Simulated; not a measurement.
PBE against FCI for diphosphorus. Each level is taken at its own relaxed geometries (where no basis is named, 6-31G; correlated levels with the program's default frozen cores; DFT functionals carry a dispersion term only where D3 is named).

The structure compared is the lowest at FCI among those that both levels reach and that pass the checks made (modes over 15 cm⁻¹, clear bonding, no singlet with degenerate open orbitals and, where defined, T1 under 0.022 for singlets or 0.03 for open shells and <S²> within 0.1 of the pure value). Its geometry at PBE:

```xyz
2

P      0.9979    -0.0027    -0.0071
P     -0.9979     0.0027     0.0071
```
Charge 0, spin multiplicity 1.

| quantity | PBE | PBE0 | CCSD(T) | FCI |
|---|---|---|---|---|
| mean P–P bond of the singlet (Å) | 1.996 | 1.970 | 2.026 | ___ |
| highest mode of the singlet (cm⁻¹) | 703 | 748 | 644 | ___ |

**Question.** Estimate the withheld FCI values from the levels shown.

**Answer.** 
- mean P–P bond of the singlet (Å), FCI: 2.033
- highest mode of the singlet (cm⁻¹), FCI: 632

PBE − FCI: mean P–P bond of the singlet (Å) -0.037; highest mode of the singlet (cm⁻¹) +71.

Singlets are restricted at CCSD(T), FCI. Singlets are unrestricted at PBE, PBE0. FCI started from a stationary point reached with frozen-core CCSD(T)/6-31G. Multiplicity 3 is left out (unconverged or unlike at the two levels, or too high above the lowest end found). Multiplicity 5 is left out (borderline bonding at FCI). 

Full CI is exact within this basis and frozen core, and small bases are far from the limit. Differences are taken before rounding.
CCSD(T): The log notes that the restricted HF determinant, a minimum among restricted ones, is lowered by spin polarisation, as is common in HF with low-lying triplets, stretched bonds or diradicals.
FCI: Full CI is exact only within this basis and frozen core, and gives the lowest state of the symmetry of its starting determinant.
Bonds are judged by distance (1.2 times the sum of covalent radii, 1.32 for bridging hydrogen, 1.5 where pieces are held stiffly; atoms across a flat four-ring of two O, N, S or halogen bridges, and doubly bridged s-block atoms, are not joined).
